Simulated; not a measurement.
Chalcopyrite ZnSnAs₂, treated with r²SCAN (plane waves, PAW).

From the output:

```
Relaxation: its limit of steps is 80 (relax.max_steps)
Crystal: 8 atoms, lattice volume = 210.367 Å³
Basis set: ecut = 560 eV, 6395 PW (Γ), exchange–correlation on 180×180×180 points (27 copies of the dense FFT grid, shifted against one another)
Bands: 68, of which v1, the nominal top of the filled ones, is band 56 counted from 1 (55 counted from 0)
Symmetry: 8 space group operations
Space group: I-42d (ITA 122), of the structure as read, at distance tolerance 5.9e-5 Å
k-points: 59 of 512 (time reversal used)
Functional: x = r2scan, c = r2scan; τ floored in thin density (d = 2e-4 eV/Å³)
SCF iter   1: F=—  HF=-38188.988690 eV  |F-HF|=—  |Δ(HF+E_count)|=         —  Δρ=1.02e-2  dr2=1.28e-1  dr2_τ=1.43e-2
SCF iter   2: F=—  HF=-38188.984449 eV  |F-HF|=—  |Δ(HF+E_count)|=   4.24e-3  Δρ=2.04e-3  dr2=7.45e-3  dr2_τ=4.55e-4
  ...
SCF 1 converged in 8 iterations: F = -38188.979835 eV  dr2 = 6.75e-8
Crystal: 8 atoms, lattice volume = 210.367 Å³
Initial density: handed on by an earlier stage of this run
SCF 2 converged in 5 iterations: F = -38188.980955 eV  dr2 = 1.33e-7
Crystal: 8 atoms, lattice volume = 210.367 Å³
Basis set: ecut = 560 eV, 6387 PW (Γ), exchange–correlation on 180×180×180 points (27 copies of the dense FFT grid, shifted against one another)
SCF 3 converged in 5 iterations: F = -38188.981053 eV  dr2 = 9.30e-9
Crystal: 8 atoms, lattice volume = 210.367 Å³
SCF iter   6: F=—  HF=-38188.981053 eV  |F-HF|=—  |Δ(HF+E_count)|=  2.91e-11  Δρ=1.07e-7  dr2=2.48e-11  dr2_τ=2.12e-12
SCF iter   7: F=-38188.981053 eV  HF=-38188.981053 eV  |F-HF|=0.00e0  |Δ(HF+E_count)|=  2.91e-11  Δρ=3.01e-8  dr2=2.09e-12  dr2_τ=2.67e-13
SCF 4 converged in 7 iterations: F = -38188.981053 eV  dr2 = 2.09e-12
SCF converged after 7 iterations
Free energy (F): -38188.981053 eV
Internal energy: -38188.981052 eV  (E = F + TS)
E sigma→0 (E₀):  -38188.981052 eV
Fermi energy:    7.385951 eV
--- Forces (eV/Å), atoms counted from 1 ---
  atom   1  Zn     0.00000000    -0.00000000     0.00000000
  atom   2  Zn     0.00000000     0.00000000     0.00000000
  atom   3  Sn     0.00000000     0.00000000    -0.00000000
  atom   4  Sn     0.00000000    -0.00000000    -0.00000000
  atom   5  As     0.00003499     0.00000000    -0.00000000
  atom   6  As    -0.00000000    -0.00003499    -0.00000000
  atom   7  As    -0.00003499     0.00000000     0.00000000
  atom   8  As    -0.00000000     0.00003499    -0.00000000
--- Stress (GPa, compression-positive) ---
       -2.218115      -0.000000       0.000000
       -0.000000      -2.218115      -0.000000
       -0.000000      -0.000000      -2.209353
  P = ⅓ Tr σ = -2.2152 GPa (-22.152 kbar)
```

Write an input file that could have produced this run (the log leaves some choices open).

Several could match; the one computed here: 
Input:
```yaml
crystal:
  lattice:
    - [-2.9704278748, 2.9704278748, 5.9604479136]
    - [2.9704278748, -2.9704278748, 5.9604479136]
    - [2.9704278748, 2.9704278748, -5.9604479136]
  atoms:
    - { symbol: Zn, position: [0.0, 0.0, 0.0] }
    - { symbol: Zn, position: [0.75, 0.25, 0.5] }
    - { symbol: Sn, position: [0.5, 0.5, 0.0] }
    - { symbol: Sn, position: [0.25, 0.75, 0.5] }
    - { symbol: As, position: [0.875, 0.8982982145, 0.5232982145] }
    - { symbol: As, position: [0.1017017855, 0.625, -0.0232982145] }
    - { symbol: As, position: [0.375, 0.3517017855, 0.4767017855] }
    - { symbol: As, position: [0.6482982145, 0.125, 1.0232982145] }
basis:
  ecutwfc: 560
  ecutrho_ratio: 4
  xc_grid: 3
kpoints:
  mp_grid: { grid: [8, 8, 8] }
hamiltonian:
  xc: r2scan
  dispersion: none
  pseudopotentials: { kind: paw }
scf:
  occupations: { method: fermi_dirac, width: 0.01 }
output:
  forces: true
  stress: true
  eigenvalues: true
relax:
  f_tol: 0.004
  escape_saddle: false
  max_steps: 80
  cell: { stress_tol: 0.02, fix: [volume] }
```

The cell is one volume of an energy–volume scan, off the minimum.

The PAW data were made under PBE.

Note: the volume lies 5 % above that of the published cell.
